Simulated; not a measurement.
Computed with an electronic-structure code on PBE0-D4/def2-TZVP structures; ΔE is electronic, products minus reactants. CBS: MP2 limit from def2 TZ/QZ plus the TZ coupled-cluster correction, frozen cores. One conformer a species, not always the lowest.

Consider the isomerisation: `FC1CC1(F)F` → `F/C=C/C(F)F`.

`FC1CC1(F)F`:

```xyz
9

F     1.562    0.072   -1.160
C     0.413    0.491   -0.582
C    -0.657   -0.547   -0.293
C     0.121    0.071    0.804
F     1.012   -0.669    1.467
F    -0.473    0.939    1.634
H     0.111    1.482   -0.902
H    -0.396   -1.572   -0.532
H    -1.693   -0.266   -0.434
```

`F/C=C/C(F)F`:

Cartesian coordinates in Å:
```
F 2.059 -1.484 -0.334
C 1.153 -0.662 0.188
C 0.071 -0.311 -0.478
C -0.951 0.602 0.097
F -1.114 1.685 -0.711
F -0.577 1.060 1.318
H 1.407 -0.335 1.189
H -0.114 -0.687 -1.477
H -1.935 0.132 0.207
```

```json
{"species": "`FC1CC1(F)F`", "CCSD(T)/def2-TZVPP energy (Eh)": "-415.07197"}
{"species": "`F/C=C/C(F)F`", "CCSD(T)/def2-TZVPP energy (Eh)": "-415.09788"}
```

(1) Work out ΔE.

Largest T1 diagnostic among the species: 0.012.

Results:

(1) ΔE = (-415.09788) − (-415.07197) = -0.02591 Eh = -68.0 kJ/mol. CCSD(T)/CBS gives -68.7 kJ/mol.

From BLYP to BHLYP (50 % exact exchange), in def2-TZVPP and without D4, ΔE moves by +11.2 kJ/mol. Leaving LDA and LC-ωPBE aside and taking each functional with its dispersion term where it has one, the values, not all of them listed here, spread over 28.6 kJ/mol, from BLYP-D4 to PBE0-D4. LDA lies +15.6 kJ/mol from PBE without D4.

Wall-clock times of runs on species here (9 atoms): BLYP-D4/def2-TZVPP single point (2 runs), 1.2 to 1.3 s each; PBE0-D4/def2-TZVPP single point (2 runs), 1.6 to 1.7 s each; PBE0-D4/def2-TZVP relaxation (2 runs), 13 to 17 s each; CCSD(T)/def2-TZVPP single point (2 runs), 1.9 to 2 min each. They ran on 4 threads of Arm Neoverse V2. The hosts were shared with other jobs. The program was a development build.
